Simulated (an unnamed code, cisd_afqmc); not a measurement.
Species: Si2H5, charge 0, doublet. Si2H5 (SMILES [SiH3][SiH2], doublet).
B3LYP-D3(BJ)/def2-TZVP minimum from the unnamed code:
```xyz
7

Si     0.0124     0.0207     1.2119
Si    -0.0099     0.0487    -1.1206
H     -1.2086    -0.5655     1.8221
H      1.2176    -0.6195     1.7989
H     -0.0369    -1.3162    -1.7072
H     -1.2105     0.7840    -1.5839
H      1.2034     0.7464    -1.6084
```
Charge 0, spin multiplicity 2.

Atomisation energy term by term, kcal/mol (programs: unnamed code, cisd_afqmc). Open shells are spin-unrestricted; no spin-orbit coupling. Cores are frozen in correlated methods. Rows without X2C or -DK are non-relativistic. AFQMC/CISD: phaseless, guided by CISD from CCSD amplitudes; bars are statistical, one sigma. Outlying blocks are dropped, and bars are widened where a walk drifts. Over all cases where full CI ran beside it in this data, AFQMC minus full CI had a median of +0.1 mEh and passed +0.4 mEh in a tenth of the cases. CBS(X,Y): correlation extrapolated as X^-3, Hartree-Fock from the larger set (Q,5: extrapolated as (X+1)exp(-9√X)). A bracket is a step between two methods taken in the basis named. 'core' is core correlation in cc-pwCVTZ (1s frozen past Ne), 'X2C' scalar relativity in cc-pVTZ-DK, both at CCSD(T). For partners of very few electrons the exact lower level stands in for a higher one.

```json
[
 {"term": "Hartree-Fock", "basis": "CBS(cc-pV(Q+d)Z,cc-pV(5+d)Z)", "kcal/mol": "344.99"},
 {"term": "CCSD correlation", "basis": "CBS(cc-pV(Q+d)Z,cc-pV(5+d)Z)", "kcal/mol": "94.54"},
 {"term": "(T)", "basis": "CBS(cc-pV(Q+d)Z,cc-pV(5+d)Z)", "kcal/mol": "2.97"},
 {"term": "CCSDT(Q) - CCSD(T)", "basis": "cc-pV(D+d)Z", "kcal/mol": "0.34"},
 {"term": "core correlation", "basis": "cc-pwCVTZ", "kcal/mol": "-0.48"},
 {"term": "scalar relativity", "basis": "X2C, cc-pVTZ-DK", "kcal/mol": "-1.21"},
 {"term": "minus zero-point energy", "basis": "B3LYP-D3(BJ)/def2-TZVP, harmonic", "kcal/mol": "-24.79"},
 {"term": "sum: D0", "basis": "", "kcal/mol": "416.4"}
]
```

The step beyond CCSD(T) by other levels: AFQMC/CISD in cc-pV(D+d)Z -0.12 ± 0.28 kcal/mol.
